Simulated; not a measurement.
AlH₄N, SMILES [NH2][AlH2], a single point in a Gaussian basis

Computed with an electronic-structure code, Python API.

At the Python prompt:
```pycon
>>> from pathlib import Path
>>> import dft as az
>>> import numpy as np
>>> GEOMETRY = """
... N    -0.20530   -1.15530   -0.08520
... Al   -0.08330    0.78940   -0.12570
... H     0.62250   -1.50040   -0.44440
... H    -0.28380   -1.37920    0.90030
... H     0.17240    1.54330   -1.52550
... H    -0.18040    1.63830    1.23430
... """
>>> alh4n = az.Crystal.molecule()
>>> for line in GEOMETRY.strip().splitlines():
...     symbol, *xyz = line.split()
...     alh4n = alh4n.atom(symbol, [float(v) for v in xyz])
...
>>> calculation = (
...     alh4n.calculation()
...     .basis(gaussian="def2-TZVP")
...     .functional("hf")
...     .forces()
...     .orbitals()
... )
>>> print(calculation.to_yaml())
crystal:
  periodic: [false, false, false]
  atoms:
    - { symbol: "N", position_ang: [-0.2053, -1.1553, -0.0852] }
    - { symbol: Al, position_ang: [-0.0833, 0.7894, -0.1257] }
    - { symbol: H, position_ang: [0.6225, -1.5004, -0.4444] }
    - { symbol: H, position_ang: [-0.2838, -1.3792, 0.9003] }
    - { symbol: H, position_ang: [0.1724, 1.5433, -1.5255] }
    - { symbol: H, position_ang: [-0.1804, 1.6383, 1.2343] }
basis:
  gaussian:
    orbitals: def2-TZVP
hamiltonian:
  xc: hf
output:
  orbitals: {}
  forces: true
>>> result = calculation.run(threads=1, runs_dir="runs")

>>> report = result.report
>>> type(result).__name__, type(report).__name__
('RunOutcome', 'dict')
>>> report["free_energy_ev"]
-8128.82013368973
>>> report["positions_ang"]
[[-0.2053, -1.1553, -0.0852], [-0.0833, 0.7894, -0.1257], [0.6225, -1.5004, -0.4444], [-0.2838, -1.3792, 0.9003], [0.1724, 1.5433, -1.5255], [-0.1804, 1.6383, 1.2343]]
>>> print(f"E = {report['free_energy_ev']:.6f} eV = {report['free_energy_ev'] / 27.211386246:.7f} Ha")
E = -8128.820134 eV = -298.7286300 Ha
>>> print("converged:", report["converged"], " doubts:", report["published_state_doubts"] or "none")
converged: True  doubts: none
>>> symbols = [site.symbol for site in alh4n.cartesian_sites]
>>> print("forces (eV/A)")
forces (eV/A)
>>> for symbol, f in zip(symbols, report["forces_ev_ang"]):
...     print(f"  {symbol:2s} {f[0]:9.4f} {f[1]:9.4f} {f[2]:9.4f}")
...
  N    -1.3790    3.9990    1.4324
  Al   -0.1311   -1.7389   -0.2322
  H     1.4886   -1.2141   -0.6611
  H     0.2005   -0.4325   -0.6263
  H    -0.0691   -0.3081    0.4160
  H    -0.1100   -0.3055   -0.3288
>>> charges = report["charge_distribution"]
>>> print("dipole moment", round(4.803205 * float(np.linalg.norm(charges["dipole_moment_e_ang"])), 3), "D")
dipole moment 1.224 D
>>> print("Mulliken:", [(s, round(q, 3)) for s, q in zip(symbols, charges["mulliken_charges_e"])])
Mulliken: [('N', -0.768), ('Al', 0.586), ('H', 0.224), ('H', 0.235), ('H', -0.139), ('H', -0.138)]
>>> lines = Path(report["orbitals_path"]).read_text().splitlines()
>>> field_of = lambda key: [line.split("=")[1].strip() for line in lines if line.startswith(key)]
>>> orbitals = [(27.211386 * float(e), s, float(n)) for e, s, n in zip(field_of("Ene="), field_of("Spin="), field_of("Occup="))]
>>> homo = max(e for e, _, n in orbitals if n > 0.5)
>>> lumo = min(e for e, _, n in orbitals if n < 0.5)
>>> print(f"HOMO {homo:.3f} eV, LUMO {lumo:.3f} eV, gap {lumo - homo:.3f} eV")
HOMO -10.854 eV, LUMO 1.342 eV, gap 12.196 eV
```

Total energies depend on the basis set; only differences at equal settings carry meaning. The geometry is a force-field or estimated start, not a minimum of this method, and the basis set is short of its limit. Levels such as HOMO and LUMO are orbital energies: in Hartree-Fock the gap is too wide and the LUMO hangs on the basis. Wall time of the script: 0.8 s on 1 thread of Intel(R) Xeon(R) 6975P-C (Granite Rapids) (shared host), peak memory 0.2 GiB.

(Lines on the test bed's own set-up are left out of the output.)
